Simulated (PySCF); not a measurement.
# One shape, several levels: [BF2]+ (SMILES F[B+]F)

Aim: a comparison of 6 runs (M06-2X/STO-3G, PBE0/STO-3G, SVWN5/STO-3G, UPBE0/STO-3G, r2SCAN/STO-3G, wB97X-V/STO-3G) of [BF2]+. Input form: a Python script.

The calculation is run with PySCF 2.14.0.

14 further runs of the same task are left out: 6 that didn't finish, 8 set aside as unsound or not needed.

## (1) Starting point

The species is [BF2]+ (3 atoms), meant as a singlet with charge +1. SMILES: `F[B+]F`. One bond was lengthened or shortened from a relaxed shape.

Bond lengths: F1–B2 1.219 Å, B2–F3 1.463 Å. Angles: F1–B2–F3 179.9°.

## (2) The energy at M06-2X/STO-3G (run 1)

run.py

```python
from pyscf import gto, dft

mol = gto.M(
    atom=[
    ('F', (0.393130, 1.360476, 0.366953)),
    ('B', (0.066500, 0.226286, 0.061643)),
    ('F', (-0.328120, -1.133550, -0.306050)),
],
    max_memory=1860,
    basis='sto-3g',
    charge=1,
    verbose=3,
)

calc0 = dft.RKS(mol, xc='m06-2x')
calc0.grids.level = 5
calc0.conv_tol = 1e-10
calc0.kernel()
if not calc0.converged:
    calc0 = calc0.newton().run(calc0.mo_coeff, calc0.mo_occ)

energy = calc0.e_tot
print('E(%s) = %.9f' % ('M06-2X', energy))
```

Command:

```bash
OMP_NUM_THREADS=1 python run.py
```

What it wrote:

```text
converged SCF energy = -221.109408578991
E(M06-2X) = -221.109408579
```

Wall time 2.5 s (1 thread of AMD EPYC 7R43 (Zen 3), shared host); peak memory 0.18 GiB.

## (3) The energy at PBE0/STO-3G (run 2)

start.xyz

```xyz
3

F      0.393130     1.360476     0.366953
B      0.066500     0.226286     0.061643
F     -0.328120    -1.133550    -0.306050
```

job.py

```python
from pyscf import gto, dft

mol = gto.Mole()
mol.atom = 'start.xyz'
mol.basis = 'sto-3g'
mol.max_memory = 1860
mol.charge = 1
mol.verbose = 3
mol.build()

ks = dft.RKS(mol)
ks.xc = 'pbe0'
ks.grids.level = 5
ks.conv_tol = 1e-10
ks.kernel()
if not ks.converged:
    ks = ks.newton().run(ks.mo_coeff, ks.mo_occ)

e_final = ks.e_tot
print('E = %.10f Eh' % e_final)
```

Command:

```bash
OMP_NUM_THREADS=1 python job.py
```

What it wrote:

```text
converged SCF energy = -220.910332333628
E = -220.9103323336 Eh
```

Wall time 1.9 s (1 thread of AMD EPYC 7R43 (Zen 3), shared host); peak memory 0.17 GiB.

Run 3 isn't shown in full; the table further down has it.

## (4) The energy at UPBE0/STO-3G (run 4)

calc.py

```python
from pyscf import gto, dft

system = gto.Mole()
system.atom = '''
F      0.742908     2.570927     0.693441
B      0.125667     0.427619     0.116488
F     -0.620057    -2.142099    -0.578351
'''
system.verbose = 4
system.spin = 0
system.charge = 1
system.unit = 'bohr'
system.max_memory = 1860
system.basis = 'sto-3g'
system.build()

mf = dft.UKS(system)
mf.xc = 'pbe0'
mf.conv_tol = 1e-10
mf.grids.level = 5
mf.kernel()
if not mf.converged:
    mf = mf.newton().run(mf.mo_coeff, mf.mo_occ)
for _ in range(3):
    mo, _, stable, _ = mf.stability(return_status=True)
    if stable:
        break
    mf.kernel(mf.make_rdm1(mo, mf.mo_occ))

energy = mf.e_tot
print('Final energy', energy)
```

Command:

```bash
OMP_NUM_THREADS=1 python calc.py
```

What it wrote:

```text
PySCF version 2.14.0

[... 92 lines left out ...]
converged SCF energy = -220.910332250524  <S^2> = 3.5704772e-13  2S+1 = 1
[... 2 lines left out ...]
Final energy -220.91033225052428
```

Run time: 8.4 s. Hardware: 1 thread of AMD EPYC 7R43 (Zen 3), shared host; peak memory 0.34 GiB.

Run 5 isn't shown in full; the table further down has it.

## (5) A single-point energy at wB97X-V/STO-3G (run 6)

input.py

```python
from pyscf import gto, dft

system = gto.M(
    atom='''
F      0.742908     2.570927     0.693441
B      0.125667     0.427619     0.116488
F     -0.620057    -2.142099    -0.578351
''',
    unit='bohr',
    max_memory=1860,
    basis='sto-3g',
    verbose=3,
    charge=1,
)

mf = dft.RKS(system)
mf.xc = 'wb97x-v'
mf.conv_tol = 1e-10
mf.nlcgrids.level = 1
mf.grids.level = 5
mf.kernel()
if not mf.converged:
    mf = mf.newton().run(mf.mo_coeff, mf.mo_occ)

e_final = mf.e_tot
print('E(%s) = %.9f' % ('WB97X-V', e_final))
```

Command:

```bash
OMP_NUM_THREADS=1 python input.py
```

What it wrote:

```text
converged SCF energy = -221.056744230484
E(WB97X-V) = -221.056744230
```

Wall time 11 s (1 thread of AMD EPYC 7R43 (Zen 3), shared host); peak memory 0.18 GiB.

## (6) All runs side by side

| run | level | follow instability | nlc grid | energy (Eh) | HOMO energy (eV) | LUMO energy (eV) | HOMO–LUMO gap (eV) | wall time |
| --- | --- | --- | --- | --- | --- | --- | --- | --- |
| 1 | M06-2X/STO-3G | – | – | -221.109409 | -19.84 | -6.20 | 13.64 | 2.5 s |
| 2 | PBE0/STO-3G | – | – | -220.910332 | -17.91 | -7.32 | 10.59 | 1.9 s |
| 3 | SVWN5/STO-3G | – | – | -219.544825 | -16.01 | -8.56 | 7.45 | 1.7 s |
| 4 | UPBE0/STO-3G | yes | – | -220.910332 | -17.91 | -7.32 | 10.59 | 8.4 s |
| 5 | r2SCAN/STO-3G | – | – | -221.045242 | -16.40 | -8.02 | 8.38 | 2.7 s |
| 6 | wB97X-V/STO-3G | – | 1 | -221.056744 | -20.21 | -4.58 | 15.63 | 11 s |

## (7) Summary of results

| quantity | value |
| --- | --- |
| run 6: total energy | -221.05674 Eh |
| run 6: HOMO energy | -20.21 eV |
| run 6: LUMO energy | -4.58 eV |
| run 6: HOMO–LUMO gap | 15.63 eV |

The HOMO–LUMO gap runs from 7.45 eV (SVWN5/STO-3G) to 15.63 eV (wB97X-V/STO-3G). Totals of different functionals can't be ranked against each other. In runs 1, 2, 3, 4, 5, 6 the basis is minimal, so the values are rough. All runs together took 28 s, the longest 11 s.
